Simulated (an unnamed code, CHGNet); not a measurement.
# Equilibrium volume per atom of 1T (CdI2-type) HfSe2 at several levels of theory

No measured value is used here.

Task: Put these levels in order of the equilibrium volume per atom that they give for 1T (CdI2-type) HfSe2, smallest first: CHGNet-r²SCAN, PBE+SOC (unnamed code), PBEsol (unnamed code).

Result: PBEsol (24.57 Å³/atom), CHGNet-r²SCAN (26.99 Å³/atom), PBE+SOC (29.05 Å³/atom)

Density-functional levels without +SOC have no spin–orbit coupling. PBEsol, PBE+SOC: the cell comes from a level without a dispersion term, which matters for the spacing of layers, chains or molecules. PBE+SOC: for a layered or molecular solid the relaxed cell lies over 5 % above the published volume, where the minimum can be shallow. The unnamed code's density-functional and Hartree–Fock values are scalar-relativistic unless marked +SOC, with PAW data made under PBE.

Machine-learned potentials (CHGNet-r²SCAN) are trained on DFT data: a solid inside that data is no test of them.
